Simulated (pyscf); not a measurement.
`[CH3][CH][OH]` [doublet] -> `[CH3][CH]=[O]` + `[H]` [doublet], a bond scission (doublet surface; H–O broken, none formed). Single points on ωB97X-D3(BJ)/def2-SVP structures (PySCF, gas phase). MP2 and CC: frozen core, UHF for open shells. ΔMP2 is the change of the MP2 total energy from the triple- to the quadruple-zeta basis. Energies in eV from the reactant's lowest minimum found.

Small-basis levels: PySCF, no dispersion term, spherical d functions. AM1 to PM7: differences of heats of formation from MOPAC. GFN2-xTB: tblite. Open shells are spin-unrestricted. 

```
level                                barrier  reaction energy
--------------------------------  ----------  ---------------
HF/STO-3G                               2.52            +2.46
MP2/6-31G*                        (withheld)            +0.66
B3LYP/STO-3G                            2.06            +2.33
B3LYP/3-21G                       (withheld)            +1.32
B3LYP/6-31G*                            1.48            +1.22
M06-2X/6-31G*                           1.66            +1.20
B3LYP/6-311+G**                         1.62            +1.38
GFN2-xTB                                1.23            +0.91
PM6                                     1.86            +2.07
CCSD(T)/def2-TZVPP + ΔMP2(QZVPP)  (withheld)            +1.35
```

Task: What belongs in the gaps?

Result: 
- MP2/6-31G*, barrier: 1.73
- B3LYP/3-21G, barrier: 1.39
- CCSD(T)/def2-TZVPP + ΔMP2(QZVPP), barrier: 1.80

Against the last row the barrier runs from -0.57 (GFN2-xTB) to +0.72 eV (HF/STO-3G). At B3LYP/STO-3G, PM6 this geometry lies under one side, so the entry may be no barrier of that level: it is a single point on another level's saddle. CCSD(T)/def2-TZVPP + ΔMP2(QZVPP) has limits of its own. One saddle was located; it need not be the lowest between these sides. The CCSD(T) − MP2 part came from the unnamed code, without density fitting, on the same reference. The saddle's UHF reference is spin-contaminated (<S²> of 0.92 in 6-31G* and 1.07 in STO-3G, against 0.75 for a pure doublet), which can harm the HF and MP2 barriers.
